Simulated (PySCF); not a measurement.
PySCF input (CCSD(T)/cc-pVDZ):

```python
from pyscf import gto, scf, mp, cc as ccmod

mol = gto.M(
    atom='''
    C    -0.18304254    0.00476490    0.95552267
    Cl    0.02009756    1.53307264   -0.21289176
    Cl   -0.00577673   -1.53459387   -0.20255081
    H     0.85480124   -0.00272854    1.32938764
    ''',
    basis='cc-pvdz',
    charge=-1,
    spin=0,
    verbose=4,
)

mf = scf.RHF(mol)
mf.conv_tol = 1e-10
mf.max_cycle = 100
mf.kernel()
mp2 = mp.MP2(mf, frozen=11).run()
cc = ccmod.CCSD(mf, frozen=11)
cc.max_cycle = 100
cc.kernel()
et = cc.ccsd_t()
print(f'E(CCSD(T)) = {cc.e_tot + et:.9f}')
```

End of the output:

```
Extra cycle  E= -957.409789119459  delta_E= -4.77e-12  |g|= 8e-07  |ddm|= 4.91e-06
converged SCF energy = -957.409789119459

******** <class 'pyscf.mp.mp2.RMP2'> ********
nocc = 10, nmo = 44
frozen orbitals 11
E(RMP2) = -957.816799491104  E_corr = -0.407010371644647
E(SCS-RMP2) = -957.806046511988  E_corr = -0.39625739252872
E_corr(same-spin) = -0.106332753974834
E_corr(oppo-spin) = -0.300677617669812

******** <class 'pyscf.cc.ccsd.CCSD'> ********
CC2 = 0
CCSD nocc = 10, nmo = 44
frozen orbitals 11
max_cycle = 100
direct = 0
conv_tol = 1e-07
conv_tol_normt = 1e-05
diis_space = 6
diis_start_cycle = 0
diis_start_energy_diff = 1e+09
Init t2, MP2 energy = -957.816799492061  E_corr(MP2) -0.407010372602546
Init E_corr(CCSD) = -0.407010372602946
cycle = 1  E_corr(CCSD) = -0.429457532772534  dE = -0.0224471602  norm(t1,t2) = 0.0541102
cycle = 2  E_corr(CCSD) = -0.438917715622861  dE = -0.00946018285  norm(t1,t2) = 0.0183065
cycle = 3  E_corr(CCSD) = -0.440365173864308  dE = -0.00144745824  norm(t1,t2) = 0.00874657
cycle = 4  E_corr(CCSD) = -0.441980098960442  dE = -0.0016149251  norm(t1,t2) = 0.00375553
cycle = 5  E_corr(CCSD) = -0.441840813137346  dE = 0.000139285823  norm(t1,t2) = 0.00103843
cycle = 6  E_corr(CCSD) = -0.441817487755534  dE = 2.33253818e-05  norm(t1,t2) = 0.000430643
cycle = 7  E_corr(CCSD) = -0.441836435181157  dE = -1.89474256e-05  norm(t1,t2) = 0.00024021
cycle = 8  E_corr(CCSD) = -0.441842391502461  dE = -5.9563213e-06  norm(t1,t2) = 8.50555e-05
cycle = 9  E_corr(CCSD) = -0.441840263025695  dE = 2.12847677e-06  norm(t1,t2) = 3.98571e-05
cycle = 10  E_corr(CCSD) = -0.441839907023082  dE = 3.56002614e-07  norm(t1,t2) = 1.233e-05
cycle = 11  E_corr(CCSD) = -0.441839775483953  dE = 1.31539128e-07  norm(t1,t2) = 5.274e-06
cycle = 12  E_corr(CCSD) = -0.441839671069769  dE = 1.04414184e-07  norm(t1,t2) = 1.88742e-06
cycle = 13  E_corr(CCSD) = -0.441839698169897  dE = -2.71001275e-08  norm(t1,t2) = 6.87747e-07
CCSD converged
E(CCSD) = -957.8516288176288  E_corr = -0.4418396981698966
CCSD(T) correction = -0.0121188660760868
E(CCSD(T)) = -957.863747684
```

It need not be the lowest isomer of its formula. Whether it binds its extra electron was not tested at this geometry.
